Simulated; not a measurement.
# C2H3ClF2: geometry at several levels, part 2 of 2

The task, for C2H3ClF2: geometry at several levels.

Gaussian bases. Earlier steps stand in the parts before.

## Step 4: Relaxation, B3LYP-D4/def2-TZVPP

File input.yaml:

```yaml
crystal:
  periodic: [false, false, false]
  atoms:
    - { symbol: Cl, position_ang: [0.23720968, -0.33150976, -2.7124406] }
    - { symbol: F, position_ang: [0.08477364, -0.79810044, 0.45036294] }
    - { symbol: C, position_ang: [-0.12483422, 0.51950694, 0.6786823] }
    - { symbol: C, position_ang: [-0.28790152, 1.01465333, 1.91458079] }
    - { symbol: F, position_ang: [-0.25867496, 0.26115205, 3.01728331] }
    - { symbol: H, position_ang: [0.24403374, -0.93358423, -1.55726443] }
    - { symbol: H, position_ang: [-0.14834522, 1.13461415, -0.23395839] }
    - { symbol: H, position_ang: [-0.45808115, 2.09003797, 2.08593406] }
basis:
  gaussian: { orbitals: def2-TZVPP }
hamiltonian:
  xc: { name: B3LYP }
  dispersion: d4
relax:
  f_tol: 0.002
  max_steps: 150
```

On the command line:

```sh
$ dft run input.yaml --threads 4 --pin off --max-ram 10240MiB --backend cpu --events-out ev --progress --plain --runs-dir out
```

Standard output:

```text
Warning: RAYON_NUM_THREADS=4 ignored (pool sized by the plan → 4); use --threads N
The last accepted step is kept in <dir> (removed where the run ends without a failure and the disk answers)
Engine: dft, x86_64-unknown-linux-gnu
Functional definition: B3LYP
  parameter a0 = 0.2
  parameter ax = 0.72
  parameter ac = 0.81
  exchange = (1 - a0 - ax)*slater_x + ax*b88_x + a0*exact_x
  correlation = (1 - ac)*vwn_rpa_c + ac*lyp_c
1162 factors; their error is unknown
mean field evaluation 1: about -20079.6586 eV, gradient 3.7e1 eV
mean field evaluation 2: about -20080.1684 eV, gradient 3.3e1 eV
mean field evaluation 4: about -20082.3678 eV, gradient 1.4e0 eV
mean field evaluation 8: about -20082.3697 eV, gradient 4.7e-2 eV
mean field evaluation 16: about -20082.4076 eV, gradient 6.7e-4 eV
mean field -20082.40761757 eV, -738.0148676009 hartree, gradient 1.8e-5 eV, S^2 0.000000; 0 other end points of the search recorded, 0 dependent functions left out
the calculation of the forces begins
reference -20082.40786326 eV, -738.0148766298 hartree; 25, 25 occupied and 183, 183 virtual orbitals, 1162 factors
relax step   1: F+E_penalty+E_count = -20082.58317587 eV  Δ(F+E_penalty+E_count) = +0.000e0 eV  max|allowed force component| = 1.049e0 eV/Å  Δτ_max = 0.0000 Å  (31 SCF iters, accepted)
these checks for a lower state are left out or cut short: starts, cluster_reference, orbital_swaps, neighbouring_geometries, increment
1162 factors; their error is unknown
mean field -20082.45252862 eV, -738.0165180515 hartree, gradient 1.2e-5 eV, S^2 0.000000; 0 other end points of the search recorded, 0 dependent functions left out
the calculation of the forces begins
reference -20082.45277714 eV, -738.0165271843 hartree; 25, 25 occupied and 183, 183 virtual orbitals, 1162 factors
relax step   2: F+E_penalty+E_count = -20082.62085507 eV  Δ(F+E_penalty+E_count) = -3.768e-2 eV  max|allowed force component| = 4.944e-1 eV/Å  Δτ_max = 0.1952 Å  (32 SCF iters, accepted)
these checks for a lower state are left out or cut short: starts, cluster_reference, orbital_swaps, neighbouring_geometries, increment
1162 factors; their error is unknown
mean field evaluation 32: about -20082.4496 eV, gradient 7.7e-3 eV
mean field -20082.44961485 eV, -738.0164109726 hartree, gradient 1.2e-5 eV, S^2 0.000000; 0 other end points of the search recorded, 0 dependent functions left out
the calculation of the forces begins
reference -20082.44986116 eV, -738.0164200242 hartree; 25, 25 occupied and 183, 183 virtual orbitals, 1162 factors
relax step   3: F+E_penalty+E_count = -20082.61985860 eV  Δ(F+E_penalty+E_count) = +9.965e-4 eV  max|allowed force component| = 6.181e-1 eV/Å  Δτ_max = 0.1015 Å  (31 SCF iters, rejected (line search))
these checks for a lower state are left out or cut short: starts, cluster_reference, orbital_swaps, neighbouring_geometries, increment
1162 factors; their error is unknown
mean field -20082.45580082 eV, -738.0166383027 hartree, gradient 1.2e-5 eV, S^2 0.000000; 0 other end points of the search recorded, 0 dependent functions left out
the calculation of the forces begins
reference -20082.45604854 eV, -738.0166474064 hartree; 25, 25 occupied and 183, 183 virtual orbitals, 1162 factors
relax step   4: F+E_penalty+E_count = -20082.62479543 eV  Δ(F+E_penalty+E_count) = -3.940e-3 eV  max|allowed force component| = 4.807e-1 eV/Å  Δτ_max = 0.0498 Å  (31 SCF iters, accepted)
these checks for a lower state are left out or cut short: starts, cluster_reference, orbital_swaps, neighbouring_geometries, increment
1162 factors; their error is unknown
mean field -20082.46144942 eV, -738.0168458848 hartree, gradient 1.1e-5 eV, S^2 0.000000; 0 other end points of the search recorded, 0 dependent functions left out
the calculation of the forces begins
reference -20082.46169738 eV, -738.0168549972 hartree; 25, 25 occupied and 183, 183 virtual orbitals, 1162 factors
relax step   5: F+E_penalty+E_count = -20082.62912661 eV  Δ(F+E_penalty+E_count) = -4.331e-3 eV  max|allowed force component| = 2.010e-1 eV/Å  Δτ_max = 0.0527 Å  (32 SCF iters, accepted)
these checks for a lower state are left out or cut short: starts, cluster_reference, orbital_swaps, neighbouring_geometries, increment
1162 factors; their error is unknown
mean field -20082.46191743 eV, -738.0168630838 hartree, gradient 1.1e-5 eV, S^2 0.000000; 0 other end points of the search recorded, 0 dependent functions left out
the calculation of the forces begins
reference -20082.46216523 eV, -738.0168721905 hartree; 25, 25 occupied and 183, 183 virtual orbitals, 1162 factors
relax step   6: F+E_penalty+E_count = -20082.63009383 eV  Δ(F+E_penalty+E_count) = -9.672e-4 eV  max|allowed force component| = 2.443e-2 eV/Å  Δτ_max = 0.0104 Å  (33 SCF iters, accepted)
these checks for a lower state are left out or cut short: starts, cluster_reference, orbital_swaps, neighbouring_geometries, increment
1162 factors; their error is unknown
mean field -20082.46171773 eV, -738.0168557452 hartree, gradient 1.1e-5 eV, S^2 0.000000; 0 other end points of the search recorded, 0 dependent functions left out
the calculation of the forces begins
reference -20082.46196546 eV, -738.0168648490 hartree; 25, 25 occupied and 183, 183 virtual orbitals, 1162 factors
relax step   7: F+E_penalty+E_count = -20082.63008511 eV  Δ(F+E_penalty+E_count) = +8.721e-6 eV  max|allowed force component| = 1.983e-2 eV/Å  Δτ_max = 0.0106 Å  (33 SCF iters, rejected (line search))
these checks for a lower state are left out or cut short: starts, cluster_reference, orbital_swaps, neighbouring_geometries, increment
1162 factors; their error is unknown
mean field evaluation 64: about -20082.4242 eV, gradient 4.1e-4 eV
mean field -20082.46186394 eV, -738.0168611181 hartree, gradient 1.1e-5 eV, S^2 0.000000; 0 other end points of the search recorded, 0 dependent functions left out
the calculation of the forces begins
reference -20082.46211171 eV, -738.0168702235 hartree; 25, 25 occupied and 183, 183 virtual orbitals, 1162 factors
relax step   8: F+E_penalty+E_count = -20082.63013456 eV  Δ(F+E_penalty+E_count) = -4.074e-5 eV  max|allowed force component| = 3.973e-3 eV/Å  Δτ_max = 0.0051 Å  (33 SCF iters, accepted)
these checks for a lower state are left out or cut short: starts, cluster_reference, orbital_swaps, neighbouring_geometries, increment
1162 factors; their error is unknown
mean field -20082.46169851 eV, -738.0168550386 hartree, gradient 1.1e-5 eV, S^2 0.000000; 0 other end points of the search recorded, 0 dependent functions left out
the calculation of the forces begins
reference -20082.46194623 eV, -738.0168641423 hartree; 25, 25 occupied and 183, 183 virtual orbitals, 1162 factors
relax step   9: F+E_penalty+E_count = -20082.63014485 eV  Δ(F+E_penalty+E_count) = -1.028e-5 eV  max|allowed force component| = 3.850e-3 eV/Å  Δτ_max = 0.0070 Å  (33 SCF iters, accepted)
these checks for a lower state are left out or cut short: starts, cluster_reference, orbital_swaps, neighbouring_geometries, increment
1162 factors; their error is unknown
mean field -20082.46154270 eV, -738.0168493130 hartree, gradient 1.1e-5 eV, S^2 0.000000; 0 other end points of the search recorded, 0 dependent functions left out
the calculation of the forces begins
reference -20082.46179034 eV, -738.0168584135 hartree; 25, 25 occupied and 183, 183 virtual orbitals, 1162 factors
relax step  10: F+E_penalty+E_count = -20082.63014831 eV  Δ(F+E_penalty+E_count) = -3.462e-6 eV  max|allowed force component| = 2.841e-3 eV/Å  Δτ_max = 0.0071 Å  (33 SCF iters, accepted)
these checks for a lower state are left out or cut short: starts, cluster_reference, orbital_swaps, neighbouring_geometries, increment
1162 factors; their error is unknown
mean field -20082.46168258 eV, -738.0168544532 hartree, gradient 1.1e-5 eV, S^2 0.000000; 0 other end points of the search recorded, 0 dependent functions left out
the calculation of the forces begins
reference -20082.46193029 eV, -738.0168635566 hartree; 25, 25 occupied and 183, 183 virtual orbitals, 1162 factors
relax step  11: F+E_penalty+E_count = -20082.63014419 eV  Δ(F+E_penalty+E_count) = +4.115e-6 eV  max|allowed force component| = 5.350e-3 eV/Å  Δτ_max = 0.0040 Å  (33 SCF iters, rejected (line search))
these checks for a lower state are left out or cut short: starts, cluster_reference, orbital_swaps, neighbouring_geometries, increment
1162 factors; their error is unknown
mean field evaluation 96: about -20082.4616 eV, gradient 1.1e-5 eV
mean field -20082.46160743 eV, -738.0168516917 hartree, gradient 1.1e-5 eV, S^2 0.000000; 0 other end points of the search recorded, 0 dependent functions left out
the calculation of the forces begins
reference -20082.46185510 eV, -738.0168607935 hartree; 25, 25 occupied and 183, 183 virtual orbitals, 1162 factors
relax step  12: F+E_penalty+E_count = -20082.63015025 eV  Δ(F+E_penalty+E_count) = -1.943e-6 eV  max|allowed force component| = 1.121e-3 eV/Å  Δτ_max = 0.0012 Å  (33 SCF iters, accepted)
1162 factors; their error is unknown
mean field -20082.46160743 eV, -738.0168516917 hartree, gradient 1.1e-5 eV, S^2 0.000000; 1 other end points of the search recorded, 0 dependent functions left out
the calculation of the forces begins
reference -20082.46185510 eV, -738.0168607935 hartree; 25, 25 occupied and 183, 183 virtual orbitals, 1162 factors
Total energy: -20082.63039792 eV, -738.0230546279 hartree
Atom 0 at     0.266302    -0.477660    -2.831900 Å, force     0.000026    -0.000145     0.000328 eV/Å
Atom 1 at     0.073352    -0.713869     0.443691 Å, force     0.000083     0.000370    -0.000017 eV/Å
Atom 2 at    -0.137355     0.591181     0.712674 Å, force    -0.000281    -0.001121    -0.000322 eV/Å
Atom 3 at    -0.292981     1.032304     1.946823 Å, force    -0.000146     0.000483     0.000053 eV/Å
Atom 4 at    -0.253446     0.224442     3.012266 Å, force     0.000091    -0.000064     0.000122 eV/Å
Atom 5 at     0.260381    -0.997728    -1.657413 Å, force     0.000001     0.000168    -0.000309 eV/Å
Atom 6 at    -0.165814     1.224807    -0.159649 Å, force     0.000102     0.000330     0.000243 eV/Å
Atom 7 at    -0.462260     2.073295     2.176689 Å, force     0.000125    -0.000020    -0.000099 eV/Å
Dipole moment:    -0.063822     0.379218     0.127552 e Å
```

It took 29 s on 4 threads of Intel Xeon Platinum 8488C (Sapphire Rapids), shared host; peak memory 0.47 GiB.

Step by step:

| step | energy from step 1 (eV) | largest force component (eV/Å) |
| --- | --- | --- |
| 1 | 0.0000 | 1.0491 |
| 2 | -0.0377 | 0.4944 |
| 3 | -0.0367 | 0.6181 |
| 4 | -0.0416 | 0.4807 |
| 5 | -0.0460 | 0.2010 |
| 6 | -0.0469 | 0.0244 |
| 7 | -0.0469 | 0.0198 |
| 8 | -0.0470 | 0.0040 |
| 9 | -0.0470 | 0.0039 |
| 10 | -0.0470 | 0.0028 |
| 11 | -0.0470 | 0.0053 |
| 12 | -0.0470 | 0.0011 |

Step 1 is the start. Steps 3, 7, 11 were tried and not accepted.

Before: Bond lengths: F2–C3 1.354 Å, C3–C4 1.341 Å, C4–F5 1.336 Å, Cl1–H6 1.303 Å, C3–H7 1.101 Å, C4–H8 1.102 Å. Angles: F2–C3–C4 122.2°, F2–C3–H7 114.0°, C4–C3–H7 123.7°, C3–C4–F5 123.3°, C3–C4–H8 121.5°, F5–C4–H8 115.2°.

After: Bond lengths: F2–C3 1.349 Å, C3–C4 1.320 Å, C4–F5 1.338 Å, Cl1–H6 1.284 Å, C3–H7 1.079 Å, C4–H8 1.079 Å. Angles: F2–C3–C4 121.9°, F2–C3–H7 114.3°, C4–C3–H7 123.8°, C3–C4–F5 122.6°, C3–C4–H8 122.7°, F5–C4–H8 114.7°.

## Step 5: The levels compared

| level | F2–C3 (Å) | C3–C4 (Å) | C4–F5 (Å) | rotational constants (MHz) | dipole (D) | CPU time |
| --- | --- | --- | --- | --- | --- | --- |
| r2SCAN-D4/def2-TZVPP | 1.3485 | 1.3224 | 1.3357 | 18791, 962.67, 915.75 | 1.85 | 69 s |
| B3LYP-D4/def2-TZVPP | 1.3490 | 1.3198 | 1.3377 | 19111, 941.3, 897.12 | 1.95 | 99 s |

Constants are for the commonest isotopes at the equilibrium geometry; times are CPU times of the relaxations.

## Step 6: Results

The summary covers parts 1 to 2.

| quantity | value |
| --- | --- |
| F2–C3 at B3LYP-D4/def2-TZVPP | 1.349 Å |
| C3–C4 at B3LYP-D4/def2-TZVPP | 1.320 Å |
| C4–F5 at B3LYP-D4/def2-TZVPP | 1.338 Å |

In words: The F2–C3 distance agrees within 0.002 Å over the levels.
